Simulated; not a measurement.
`FC1C=N1`. Total charge 0; spin multiplicity 1. The structure was optimised at the PBE0-D4/def2-TZVP level.

```xyz
6

F    -1.429    0.613   -0.641
C    -0.151    0.158   -0.531
C     0.374   -0.137    0.754
N     0.016   -1.155    0.104
H     0.422    0.410   -1.416
H     0.767    0.112    1.731
```

Task: What is the dipole moment at r2SCAN/def2-TZVPP? (Best estimate.)

Result: The calculation gave: 2.55 D, with components (1.97, 1.28, 0.99) D in this frame, pointing from negative to positive charge.

Task: And with PBE, B3LYP, ωB97M-V? (Best estimate.)

Result: Computed: PBE 2.46 D, B3LYP 2.61 D, ωB97M-V 2.63 D.

Task: Give the Mulliken charges with r2SCAN, ωB97M-V, PBE in def2-TZVPP. (An estimate is asked.)

Result: Computed: 
| atom | r2SCAN | ωB97M-V | PBE |
| --- | --- | --- | --- |
| F1 | -0.22 | -0.21 | -0.18 |
| C2 | 0.22 | 0.14 | 0.12 |
| C3 | -0.01 | -0.03 | -0.07 |
| N4 | -0.19 | -0.17 | -0.12 |
| H5 | 0.07 | 0.10 | 0.08 |
| H6 | 0.14 | 0.17 | 0.17 |

B3LYP here is the variant with VWN-RPA as its local correlation; programs differ in this.

Wall times of runs on this molecule (6 atoms): PBE0-D4/def2-TZVPP single point, 1.4 s; B97M-V/def2-TZVPP single point, 4.7 s; PBE0-D4/def2-TZVP relaxation, 13 s; PBE0-D4/def2-TZVP vibrational analysis, 44 s. They ran on 2 threads of Arm Neoverse V1. The hosts were shared, so the times are rough. The program was a development build.
